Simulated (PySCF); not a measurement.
Lewis adducts of Zr(F)4. Gas-phase values, no solvent. One relaxed conformer stands for each flexible species; it need not be the lowest. Strings in code marks are SMILES. In the def2 sets, heavy atoms carry core potentials. All members: neutral, multiplicity 1. Level: TPSSh-D3(BJ)/def2-TZVP // BP86-D3(BJ)/def2-SVP (PySCF), beside PBE-D3(BJ)/def2-TZVP // BP86-D3(BJ)/def2-SVP (PySCF) at the same geometries.  Orbital energies are measured against the vacuum level.

```csv
species,"HOMO, PBE (eV)","HOMO, TPSSh-D3(BJ) (eV)"
[Zr(F)4],-10.14,-11.06
[Zr(F)4(H2O)],-9.07,-9.97
[Zr(F)4(CH3OH)],-8.23,withheld
`CC#N`,-8.01,-8.59
`O`,-6.96,-7.84
`CO`,-6.19,-7.00
`N`,-6.15,-6.91
`CN(C)C`,-4.79,-5.41
```

Problem. Fit y = a + b·x, y being the HOMO at the first level, to the 7 complete rows by least squares, with x = the PBE value in eV. Give a, b and the rms residual, and predict the withheld value.

Solution. Means of the 7 rows: x̄ = -7.33, ȳ = -8.1114 eV. Σ(x − x̄)² = 20.667 and Σ(x − x̄)(y − ȳ) = 21.492, so b = 1.040 and a = ȳ − b·x̄ = -0.488 eV. The rms residual is 0.106 eV. At x = -8.23 the line gives -9.05 eV. The run for [Zr(F)4(CH3OH)] gave -9.09 eV, so the line is off by 0.04 eV, within twice the rms residual.

Codes: PySCF.
